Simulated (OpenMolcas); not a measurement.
# One shape, several levels: doublet AlCl−

Aim: a comparison of 6 runs (ROMP2/STO-3G, ROMP2/6-31G*, ROMP2/6-31G**, ROMP2/6-311G**, ROMP2/6-311++G(2d,2p), ROMP2/6-311++G(3df,3pd)) of doublet AlCl−. 

The calculation is run with OpenMolcas 26.06.

## Step 1: The structure to begin with

AlCl− has 2 atoms, charge -1, and is taken as a doublet. As SMILES of the parent species, `[Al][Cl]`. The bond length is the one measured for the parent species. That shape belongs to the parent species and isn't relaxed for this state.

Bond lengths: Al1–Cl2 2.130 Å.

## Step 2: A single-point energy at ROMP2/STO-3G (run 1)

job.inp

```
>>> EXPORT MOLCAS_PRINT=2

&GATEWAY
  BasLib
  $CurrDir
  Coord
  2
  angstrom
  Al       0.000000       0.000000       0.000000
  Cl       0.000000       0.000000       2.130113
  Basis
  STO-3G
  Group
  NoSym

&SEWARD

&SCF
  UHF
  Charge
  -1
  Spin
  2
  PrOrbitals
  1 1

&RASSCF
  FileOrb
  $Project.UnaOrb
  Spin
  2
  Nactel
  1 0 0
  Inactive
  15
  Ras2
  1
  OutOrbitals
  Canonical
  OrbListing
  Nothing

&CASPT2
  IPEA
  0.0
  Frozen
  10
```

The basis set STO-3G is read from a file made from the Basis Set Exchange's data (not shown).

Command:

```bash
$ export MOLCAS_MEM=1860
$ pymolcas job.inp > job.log
```

What it wrote:

```text
--- Start Module: gateway ---
[...]
--- Stop Module: gateway /rc=_RC_ALL_IS_WELL_ ---
[...]
      Basis functions           18
[...]
       Convergence after  18 Iterations
[...]
::    Total SCF energy                               -693.3501025643
[...]
      Total spin, S                                     0.5015076790
[...]
--- Start Module: rasscf ---
[...]
      Number of active orbitals                  1
[...]
      Spin quantum number                      0.5
[...]
      Active orbitals                            1
[...]
      Number of CSFs                             1
[...]
      Number of root(s) required                 1
[...]
      Convergence after  6 iterations
[...]
      printout of CI-coefficients larger than  0.05 for root  1
      energy=    -693.349538
      conf/sym  1     Coeff  Weight
             1  u   1.00000 1.00000
      Natural orbitals and occupation numbers for root  1
      sym 1:   1.000000
      ************************************************************************************************************************
      *                                                    Final results                                                     *
[...]
::    RASSCF root number  1 Total energy:   -693.34953798
[...]
      Total electronic charge=   31.000000
      Total            charge=   -1.000000
[...]
      Dipole Moment (debye):
      Origin of the operator (angstrom)=    0.0000    0.0000    1.2024
                   X=  4.8335E-14               Y=  3.8049E-14               Z=  9.4137E-02           Total=  9.4137E-02
      Center of Charge (angstrom)
[...]
--- Stop Module: rasscf /rc=_RC_ALL_IS_WELL_ ---
--- Start Module: caspt2 ---
[...]
 ###    WARNING: User changed nr of frozen orbitals.                         ###
 ###############################################################################
[...]
      E2 (Variational):          -0.0140669906
      Total energy:            -693.3636049704
[...]
      Reference weight:           0.98983
[...]
::    CASPT2 Root  1     Total energy:   -693.36360497
[...]
--- Stop Module: caspt2 /rc=_RC_ALL_IS_WELL_ ---
[...]
```

Run time: 2.2 s. Hardware: 1 thread of Arm Neoverse V2, shared host; peak memory 0.37 GiB.

## Step 3: A single-point energy at ROMP2/6-31G(d) (spherical functions) (run 2)

job.inp

```
&GATEWAY
 BASLIB=$CurrDir
 COORD
 2
 angstrom
 Al       0.000000       0.000000       0.000000
 Cl       0.000000       0.000000       2.130113
 BASIS=6-31Gs
 GROUP=NoSym

&SEWARD

&SCF
 UHF
 CHARGE=-1
 SPIN=2
 PRORBITALS=1 1

&RASSCF
 FILEORB=$Project.UnaOrb
 SPIN=2
 NACTEL=1 0 0
 INACTIVE=15
 RAS2=1
 OUTORBITALS=Canonical
 ORBLISTING=Nothing

&CASPT2
 IPEA=0.0
 FROZEN=10
```

The basis set 6-31G* is read from a file made from the Basis Set Exchange's data (not shown).

Command:

```bash
$ export MOLCAS_MEM=1860
$ pymolcas job.inp > job.log
```

What it wrote:

```text
--- Start Module: gateway ---
[...]
--- Stop Module: gateway /rc=_RC_ALL_IS_WELL_ ---
[...]
      Basis functions           36
[...]
       Convergence after  22 Iterations
[...]
::    Total SCF energy                               -701.4258663331
[...]
      Total spin, S                                     0.5078578821
[...]
--- Start Module: rasscf ---
[...]
      Number of active orbitals                  1
[...]
      Spin quantum number                      0.5
[...]
      Active orbitals                            1
[...]
      Number of CSFs                             1
[...]
      Number of root(s) required                 1
[...]
      Convergence after  9 iterations
[...]
      printout of CI-coefficients larger than  0.05 for root  1
      energy=    -701.423593
      conf/sym  1     Coeff  Weight
             1  u   1.00000 1.00000
      Natural orbitals and occupation numbers for root  1
      sym 1:   1.000000
      ************************************************************************************************************************
      *                                                    Final results                                                     *
[...]
::    RASSCF root number  1 Total energy:   -701.42359300
[...]
      Total electronic charge=   31.000000
      Total            charge=   -1.000000
[...]
      Dipole Moment (debye):
      Origin of the operator (angstrom)=    0.0000    0.0000    1.2024
                   X= -1.6801E-11               Y=  1.0675E-11               Z=  3.7192E+00           Total=  3.7192E+00
      Center of Charge (angstrom)
[...]
--- Stop Module: rasscf /rc=_RC_ALL_IS_WELL_ ---
--- Start Module: caspt2 ---
[...]
 ###    WARNING: User changed nr of frozen orbitals.                         ###
 ###############################################################################
[...]
      E2 (Variational):          -0.1724282435
      Total energy:            -701.5960212400
[...]
      Reference weight:           0.92474
[...]
::    CASPT2 Root  1     Total energy:   -701.59602124
[...]
--- Stop Module: caspt2 /rc=_RC_ALL_IS_WELL_ ---
[...]
```

Wall time 2.6 s (1 thread of Arm Neoverse V2, shared host); peak memory 0.37 GiB.

Runs 3 to 5 aren't shown in full; the table further down has their settings and results.

## Step 4: A single-point energy at ROMP2/6-311++G(3df,3pd) (run 6)

job.inp

```
* AlCl ROMP2
&GATEWAY
BasLib
$CurrDir
Coord
2
angstrom
Al       0.000000       0.000000       0.000000
Cl       0.000000       0.000000       2.130113
Basis
6-311ppG3df3pd
Group
NoSym
&SEWARD
&SCF
UHF
Charge
-1
Spin
2
PrOrbitals
1 1
&RASSCF
FileOrb
$Project.UnaOrb
Spin
2
Nactel
1 0 0
Inactive
15
Ras2
1
OutOrbitals
Canonical
OrbListing
Nothing
&CASPT2
IPEA
0.0
Frozen
10
```

The basis set 6-311++G(3df,3pd) is read from a file made from the Basis Set Exchange's data (not shown).

Command:

```bash
$ export MOLCAS_MEM=1860
$ pymolcas job.inp > job.log
```

What it wrote:

```text
--- Start Module: gateway ---
[...]
--- Stop Module: gateway /rc=_RC_ALL_IS_WELL_ ---
[...]
      Basis functions           94
[...]
       Convergence after  25 Iterations
[...]
::    Total SCF energy                               -701.4870621738
[...]
      Total spin, S                                     0.5139980153
[...]
--- Start Module: rasscf ---
[...]
      Number of active orbitals                  1
[...]
      Spin quantum number                      0.5
[...]
      Active orbitals                            1
[...]
      Number of CSFs                             1
[...]
      Number of root(s) required                 1
[...]
      Convergence after 13 iterations
[...]
      printout of CI-coefficients larger than  0.05 for root  1
      energy=    -701.483823
      conf/sym  1     Coeff  Weight
             1  u   1.00000 1.00000
      Natural orbitals and occupation numbers for root  1
      sym 1:   1.000000
      ************************************************************************************************************************
      *                                                    Final results                                                     *
[...]
::    RASSCF root number  1 Total energy:   -701.48382344
[...]
      Total electronic charge=   31.000000
      Total            charge=   -1.000000
[...]
      Dipole Moment (debye):
      Origin of the operator (angstrom)=    0.0000    0.0000    1.2024
                   X= -6.2799E-06               Y= -1.0130E-06               Z=  4.7840E+00           Total=  4.7840E+00
      Center of Charge (angstrom)
[...]
--- Stop Module: rasscf /rc=_RC_ALL_IS_WELL_ ---
[...]
--- Start Module: caspt2 ---
[...]
 ###    WARNING: User changed nr of frozen orbitals.                         ###
 ###############################################################################
[...]
      E2 (Variational):          -0.2540370106
      Total energy:            -701.7378604499
[...]
      Reference weight:           0.88752
[...]
::    CASPT2 Root  1     Total energy:   -701.73786045
[...]
--- Stop Module: caspt2 /rc=_RC_ALL_IS_WELL_ ---
[...]
```

Run time: 11 s. Hardware: 1 thread of Arm Neoverse V2, shared host; peak memory 0.52 GiB.

## Step 5: Overview of the runs

| run | level | energy (Eh) | wall time |
| --- | --- | --- | --- |
| 1 | ROMP2/STO-3G | -693.363605 | 2.2 s |
| 2 | ROMP2/6-31G* (spherical functions) | -701.596021 | 2.6 s |
| 3 | ROMP2/6-31G** (spherical functions) | -701.596021 | 2.6 s |
| 4 | ROMP2/6-311G** | -701.655994 | 3.3 s |
| 5 | ROMP2/6-311++G(2d,2p) | -701.694674 | 5.4 s |
| 6 | ROMP2/6-311++G(3df,3pd) | -701.737860 | 11 s |

## Step 6: Outcome

```
           quantity          value
run 6: total energy  -701.73786 Eh
```

In words: In run 1 the basis is minimal, so the values are rough. All runs together took 28 s, the longest 11 s.
